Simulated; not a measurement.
Input file:

```yaml
crystal:
  periodic: [false, false, false]
  atoms:
    - {symbol: Ga, position_ang: [0.064569, -0.356167, 1.044351]}
    - {symbol: N, position_ang: [-0.100353, -0.158581, -0.754702]}
    - {symbol: P, position_ang: [-0.023676, -0.326492, -2.286624]}
    - {symbol: H, position_ang: [0.059460, 0.841240, 1.996975]}
basis:
  gaussian: {orbitals: cc-pVDZ}
magnetization: {spin_polarized: true, initial_magnetization: 2}
hamiltonian: {xc: hf}
output: {orbitals: {seedname: orbitals}}
```

```sh
$ dft run in.yaml --threads 1 --pin off --events-out ev --progress --plain --max-ram 2393MiB
```

Output:

```
694 factors; integrals over basis functions are off by at most 9.3e-4 eV
mean field evaluation 1: about -63097.5382 eV, gradient 2.3e1 eV
mean field evaluation 2: about -63097.5492 eV, gradient 2.3e1 eV
mean field evaluation 4: about -63100.9928 eV, gradient 3.6e0 eV
mean field evaluation 8: about -63101.4078 eV, gradient 5.4e-1 eV
mean field evaluation 16: about -63101.4931 eV, gradient 6.3e-5 eV
mean field evaluation 32: about -63100.6761 eV, gradient 4.4e0 eV
mean field evaluation 64: about -63099.2388 eV, gradient 2.0e1 eV
mean field evaluation 96: about -63101.0346 eV, gradient 2.0e-1 eV
mean field evaluation 128: about -63101.2260 eV, gradient 2.1e0 eV
mean field -63101.49312521 eV, -2318.9371006231 hartree, gradient 2.2e-5 eV, S^2 2.310259; 5 other end points of the search recorded, 0 dependent functions left out
reference -63101.49312521 eV, -2318.9371006231 hartree; 28, 26 occupied and 36, 38 virtual orbitals, 694 factors
Total energy: -63101.49312521 eV, -2318.9371006231 hartree
```

Ran on 1 thread of Arm Neoverse V2, shared host: 5.5 s wall, 0.15 GiB peak host memory.
